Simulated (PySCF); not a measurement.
Geometries of 2 isomers of C3H8S2, from PBE0-D3(BJ)/def2-SVP geometry optimisation, gas phase (PySCF 2.14.0). One conformer each, no zero-point energy, no frequencies.

Question: Which is lower in electronic energy at this level?
A.
```xyz
13
angstrom
C      1.775    0.676    0.392
S      0.645    0.984   -0.982
C     -0.335   -0.541   -0.962
C     -1.190   -0.743    0.279
S     -2.441    0.550    0.528
H      2.347   -0.251    0.239
H      1.253    0.637    1.360
H      2.477    1.522    0.413
H      0.343   -1.401   -1.101
H     -0.975   -0.469   -1.855
H     -1.753   -1.685    0.183
H     -0.560   -0.841    1.177
H     -1.571    1.569    0.320
```
B.
```xyz
13
angstrom
C     -2.014   -0.191   -0.405
C     -1.092   -0.075    0.789
S      0.010    1.380    0.747
S      1.164    1.033   -0.921
C      2.498    0.002   -0.257
H     -2.649   -1.087   -0.319
H     -1.429   -0.274   -1.333
H     -2.665    0.692   -0.489
H     -1.654    0.068    1.728
H     -0.476   -0.979    0.921
H      2.117   -0.960    0.114
H      3.186   -0.188   -1.095
H      3.036    0.529    0.542
```

Answer: B. That is `C(SSC)C`, 4.7 kcal/mol below the other.

```json
{"SMILES": "CCSSC", "atoms numbered as above": "[CH3:1][CH2:2][S:3][S:4][CH3:5]", "E (Eh)": "-914.77142", "relative (kcal/mol)": "0.0", "relative (kJ/mol)": "0.0", "dipole (D)": "2.10"}
{"SMILES": "CSCCS", "atoms numbered as above": "[CH3:1][S:2][CH2:3][CH2:4][SH:5]", "E (Eh)": "-914.76397", "relative (kcal/mol)": "4.7", "relative (kJ/mol)": "19.6", "dipole (D)": "2.47"}
```

As drawn, the higher has an S–H bond, which the lower lacks.

Of two timed runs behind this (PBE0-D3(BJ)/def2-SVP geometry optimisation; inputs of 13 atoms), the shorter took 41 s of wall time and the longer 44 s, on one thread of Arm Neoverse V1 (where recorded). Some hosts were shared with other jobs, which can slow a run.
